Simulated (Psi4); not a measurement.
# A workflow on C2H7Al (SMILES [CH3][AlH][CH3])

Wanted: a structure relaxation (TPSS/6-31G), then vibrational wavenumbers of C2H7Al. 

The calculation is run with Psi4 1.11.

### Step 1. Starting point

C2H7Al: 10 atoms, total charge 0, spin state singlet. As SMILES, `[CH3][AlH][CH3]`. All atoms were displaced at random from a relaxed shape. The run starts from this shape.

Bond lengths: C1–Al2 2.047 Å, Al2–C3 2.051 Å, C1–H4 1.157 Å, C1–H5 1.051 Å, C1–H6 0.957 Å, Al2–H7 1.660 Å, C3–H8 1.011 Å, C3–H9 1.066 Å, C3–H10 1.112 Å. Some angles: C1–Al2–C3 119.6°, C1–Al2–H7 117.1°, C3–Al2–H7 121.8°, Al2–C1–H4 104.4°, Al2–C1–H5 112.6°, Al2–C1–H6 113.7°, Al2–C3–H8 108.6°, Al2–C3–H9 100.1°, Al2–C3–H10 107.2°, H4–C1–H5 111.3°.

### Step 2. A geometry optimisation at TPSS/6-31G (density fitting) (run 1)

The input, run.py:

```python
import numpy as np
from ase.calculators.psi4 import Psi4
from ase import Atoms
from ase.optimize import FIRE

a = Atoms(['C', 'Al', 'C', 'H', 'H', 'H', 'H', 'H', 'H', 'H'], positions=[
    [-1.260785, 0.952006, -0.782325],
    [0.489105, -0.090257, -0.578080],
    [0.930977, -0.989708, 1.211805],
    [-2.086404, 0.144068, -0.716493],
    [-1.313887, 1.478487, -1.690484],
    [-1.353677, 1.673328, -0.160640],
    [1.640774, 0.130204, -1.752943],
    [0.111449, -0.949885, 1.803259],
    [1.178105, -1.969854, 0.873122],
    [1.802560, -0.451081, 1.643666],
])
calc = Psi4(atoms=a, method='tpss', basis='6-31G', memory='1600MB', num_threads=1, charge=0, multiplicity=1, label='calc')
a.calc = calc

opt = FIRE(a)
done = opt.run(fmax=0.05, steps=40)
print('converged:', done)
for s, p in zip(a.symbols, a.positions):
    print(f'{s:2s} {p[0]:12.6f} {p[1]:12.6f} {p[2]:12.6f}')
```

Launch:

```
$ python run.py
```

calc.dat:

```text
[...]
  Running in c1 symmetry.
[...]
  Nuclear repulsion =   95.055555237439592
[...]
  Multiplicity = 1
[...]
  Nalpha       = 16
  Nbeta        = 16
[...]
    Number of basis functions: 45
[...]
   @DF-RKS iter   1:  -322.33208155168029   -2.64349e-01   2.17831e-02 DIIS/ADIIS
[...]
   @DF-RKS iter  10:  -322.84494543094991   -1.01181e-11   9.60603e-09 DIIS
[...]
    Orbital Energies [Eh]
    ---------------------
    Doubly Occupied:
       1A    -55.621874     2A     -9.967075     3A     -9.966590
       4A     -3.979260     5A     -2.554435     6A     -2.545600
       7A     -2.544637     8A     -0.623767     9A     -0.615340
      10A     -0.355230    11A     -0.350927    12A     -0.347021
      13A     -0.344309    14A     -0.343530    15A     -0.248589
      16A     -0.237020
[...]
  @DF-RKS Final Energy:  -322.84494543094991
   => Energetics <=
    Nuclear Repulsion Energy =             95.0555552374395916
    One-Electron Energy =                -632.5339778261660513
    Two-Electron Energy =                 246.7745063597016610
    DFT Exchange-Correlation Energy =     -32.1410292019250434
    Empirical Dispersion Energy =           0.0000000000000000
    VV10 Nonlocal Energy =                  0.0000000000000000
    Total Energy =                       -322.8449454309499060
[...]
 Multipole Moments:
 ------------------------------------------------------------------------------------
     Multipole            Electronic (a.u.)      Nuclear  (a.u.)        Total (a.u.)
 ------------------------------------------------------------------------------------
 L = 1.  Multiply by 2.5417464519 to convert [e a0] to [Debye]
 Dipole X            :          1.3138852           -1.5046661           -0.1907808
 Dipole Y            :         -0.0018944           -0.0309156           -0.0328100
 Dipole Z            :         -1.5241438            1.7425988            0.2184549
 Magnitude           :                                                    0.2918842
[...]
  -Total Gradient:
     Atom            X                  Y                   Z
    ------   -----------------  -----------------  -----------------
       1        0.000113865964     0.000276408183    -0.000458052492
       2        0.000516117446    -0.000443182191    -0.000164255536
       3       -0.000510361482     0.000007673452     0.000379141109
       4       -0.000592663529    -0.000437325230     0.000096999030
       5        0.000125817054    -0.000033796540    -0.000026042618
       6        0.000780757452    -0.000274612744     0.000403949886
       7       -0.000313449566     0.000515539206    -0.000133178390
       8       -0.000073617845     0.000071128288     0.000066035683
       9       -0.000118191636    -0.000018805843    -0.000188175498
      10        0.000099096555     0.000329238092     0.000005020855
[...]
```

The script printed:

```text
Step     Time          Energy          fmax
FIRE:    0 hh:mm:ss    -8784.044683        7.820125
FIRE:    1 hh:mm:ss    -8784.804720        1.634433
FIRE:    2 hh:mm:ss    -8784.616995        4.198623
FIRE:    3 hh:mm:ss    -8784.701491        3.660373
FIRE:    4 hh:mm:ss    -8784.829570        2.695731
FIRE:    5 hh:mm:ss    -8784.940360        1.446144
FIRE:    6 hh:mm:ss    -8784.981170        0.963354
FIRE:    7 hh:mm:ss    -8784.983098        0.938202
FIRE:    8 hh:mm:ss    -8784.986757        0.888424
FIRE:    9 hh:mm:ss    -8784.991779        0.815188
FIRE:   10 hh:mm:ss    -8784.997684        0.720602
FIRE:   11 hh:mm:ss    -8785.003953        0.608179
FIRE:   12 hh:mm:ss    -8785.010116        0.483729
FIRE:   13 hh:mm:ss    -8785.015844        0.443490
FIRE:   14 hh:mm:ss    -8785.021521        0.410552
FIRE:   15 hh:mm:ss    -8785.027123        0.429687
FIRE:   16 hh:mm:ss    -8785.032910        0.522628
FIRE:   17 hh:mm:ss    -8785.039257        0.542294
FIRE:   18 hh:mm:ss    -8785.046140        0.462549
FIRE:   19 hh:mm:ss    -8785.052530        0.275227
FIRE:   20 hh:mm:ss    -8785.056302        0.141074
FIRE:   21 hh:mm:ss    -8785.056081        0.254187
FIRE:   22 hh:mm:ss    -8785.056206        0.241223
FIRE:   23 hh:mm:ss    -8785.056432        0.215988
FIRE:   24 hh:mm:ss    -8785.056721        0.179875
FIRE:   25 hh:mm:ss    -8785.057023        0.135054
FIRE:   26 hh:mm:ss    -8785.057287        0.088692
FIRE:   27 hh:mm:ss    -8785.057480        0.077969
FIRE:   28 hh:mm:ss    -8785.057590        0.068828
FIRE:   29 hh:mm:ss    -8785.057643        0.080016
FIRE:   30 hh:mm:ss    -8785.057677        0.114297
FIRE:   31 hh:mm:ss    -8785.057746        0.132131
FIRE:   32 hh:mm:ss    -8785.057891        0.128301
FIRE:   33 hh:mm:ss    -8785.058108        0.099958
FIRE:   34 hh:mm:ss    -8785.058325        0.051807
FIRE:   35 hh:mm:ss    -8785.058436        0.047358
converged: True
C     -1.241890     0.917602    -0.816432
Al     0.510572     0.010141    -0.565911
C      0.932923    -0.954792     1.123181
H     -2.084404     0.211167    -0.721208
H     -1.325201     1.418866    -1.790626
H     -1.381560     1.677323    -0.028049
H      1.628137     0.096595    -1.733335
H      0.088851    -0.957651     1.827904
H      1.214888    -2.002124     0.925006
H      1.795463    -0.489760     1.630647
```

It took 5.5 min on 1 thread of Intel Xeon 6975P-C (Granite Rapids), shared host; peak memory 1.8 GiB.

Step by step:

```csv
step,energy from the first frame kept (eV),largest force (eV/Å)
0,0.0000,7.8201
2,-0.5723,4.1986
4,-0.7849,2.6957
6,-0.9365,0.9634
8,-0.9421,0.8884
10,-0.9530,0.7206
12,-0.9654,0.4837
14,-0.9768,0.4105
16,-0.9882,0.5226
18,-1.0015,0.4625
20,-1.0116,0.1411
22,-1.0115,0.2412
24,-1.0120,0.1799
26,-1.0126,0.0887
28,-1.0129,0.0688
30,-1.0130,0.1143
32,-1.0132,0.1283
34,-1.0136,0.0518
35,-1.0138,0.0474
```

After the run. Bond lengths: C1–Al2 1.989 Å, Al2–C3 1.991 Å, C1–H4 1.104 Å, C1–H5 1.099 Å, C1–H6 1.104 Å, Al2–H7 1.618 Å, C3–H8 1.100 Å, C3–H9 1.103 Å, C3–H10 1.104 Å. Some angles: C1–Al2–C3 121.0°, C1–Al2–H7 119.5°, C3–Al2–H7 119.4°, Al2–C1–H4 111.7°, Al2–C1–H5 112.7°, Al2–C1–H6 109.6°, Al2–C3–H8 112.5°, Al2–C3–H9 111.2°, Al2–C3–H10 110.6°, H4–C1–H5 108.1°.

### Step 3. The harmonic vibrations at TPSS/6-31G (density fitting) (run 2)

The input, c2h7al.xyz:

```xyz
10
C2H7Al
C     -1.255437     0.872572    -0.798637
Al     0.497025    -0.034890    -0.548117
C      0.919376    -0.999822     1.140975
H     -2.097951     0.166136    -0.703414
H     -1.338748     1.373836    -1.772832
H     -1.395107     1.632292    -0.010255
H      1.614590     0.051565    -1.715541
H      0.075304    -1.002682     1.845698
H      1.201341    -2.047155     0.942801
H      1.781916    -0.534791     1.648441
```

The input, run_ase.py:

```python
import numpy as np
from ase.calculators.psi4 import Psi4
from ase.io import read
from ase.vibrations import Vibrations

a = read('c2h7al.xyz')
calc = Psi4(atoms=a, method='tpss', basis='6-31G', memory='1600MB', num_threads=1, charge=0, multiplicity=1, label='psi4-calc')
a.calc = calc

vib = Vibrations(a, delta=0.01)
vib.run()
vib.summary()
```

Launch:

```
$ python run_ase.py
```

psi4-calc.dat, cut to the lines that bear on the results:

```text
[...]
  Running in c1 symmetry.
[...]
  Nuclear repulsion =   95.032456907559222
[...]
  Multiplicity = 1
[...]
  Nalpha       = 16
  Nbeta        = 16
[...]
    Number of basis functions: 45
[...]
   @DF-RKS iter   1:  -322.33242262093700   -2.65859e-01   2.17742e-02 DIIS/ADIIS
[...]
   @DF-RKS iter  10:  -322.84492788745183   -9.43601e-12   9.58448e-09 DIIS
[...]
  @DF-RKS Final Energy:  -322.84492788745183
   => Energetics <=
    Nuclear Repulsion Energy =             95.0324569075592223
    One-Electron Energy =                -632.4884552624077969
    Two-Electron Energy =                 246.7504736934451159
    DFT Exchange-Correlation Energy =     -32.1394032260483584
    Empirical Dispersion Energy =           0.0000000000000000
    VV10 Nonlocal Energy =                  0.0000000000000000
    Total Energy =                       -322.8449278874518313
[...]
 Multipole Moments:
 ------------------------------------------------------------------------------------
     Multipole            Electronic (a.u.)      Nuclear  (a.u.)        Total (a.u.)
 ------------------------------------------------------------------------------------
 L = 1.  Multiply by 2.5417464519 to convert [e a0] to [Debye]
 Dipole X            :          1.3111576           -1.5046672           -0.1935096
 Dipole Y            :         -0.0030647           -0.0309148           -0.0339795
 Dipole Z            :         -1.5324221            1.7509941            0.2185720
 Magnitude           :                                                    0.2938950
[...]
  -Total Gradient:
     Atom            X                  Y                   Z
    ------   -----------------  -----------------  -----------------
       1        0.000131419140     0.000314850239    -0.000479820375
       2        0.000267328257    -0.000588918165    -0.000302283766
       3       -0.002418193300    -0.001166844107    -0.001447545646
       4       -0.000581580721    -0.000447522858     0.000101679672
       5        0.000114454644    -0.000022327677    -0.000025436054
       6        0.000772647581    -0.000268139211     0.000401182514
       7       -0.000284140953     0.000542382518    -0.000115615297
       8        0.000282748934     0.000254587599     0.000228192760
       9       -0.000224105627    -0.000047803403    -0.000250556068
      10        0.001966129121     0.001422570617     0.001870587356
[...]
```

On the terminal:

```text
---------------------
  #    meV     cm^-1
---------------------
  0    2.3i     18.3i
  1    2.2i     17.8i
  2    0.2i      1.4i
  3    0.1i      0.7i
  4    0.0i      0.4i
  5    2.6      21.2
  6    5.9      48.0
  7    8.6      69.6
  8   20.4     164.8
  9   44.8     361.1
 10   66.4     535.6
 11   69.1     557.3
 12   78.7     634.9
 13   81.1     654.4
 14   97.0     782.3
 15   99.7     803.8
 16  100.9     814.2
 17  161.2    1300.1
 18  161.5    1303.0
 19  185.4    1495.3
 20  185.5    1496.3
 21  185.6    1497.3
 22  185.9    1499.4
 23  227.9    1837.8
 24  370.2    2986.1
 25  370.7    2989.8
 26  378.6    3053.7
 27  379.4    3060.0
 28  383.2    3090.4
 29  383.9    3096.7
---------------------
Zero-point energy: 2.117 eV
```

Run time: 8.3 min. Hardware: 1 thread of Intel Xeon 6975P-C (Granite Rapids), shared host; peak memory 2.5 GiB.

### Step 4. Results

| quantity | value |
| --- | --- |
| run 1, TPSS/6-31G: total energy at the end | -322.84495 Eh |
| run 1, TPSS/6-31G: dipole moment | 0.74 D |
| run 1, TPSS/6-31G: HOMO energy | -6.45 eV |
| run 1, TPSS/6-31G: LUMO energy | -1.52 eV |
| run 1, TPSS/6-31G: HOMO–LUMO gap | 4.93 eV |

What this shows: The optimisation (run 1, TPSS/6-31G) took 35 steps and changed the energy by -1.014 eV.
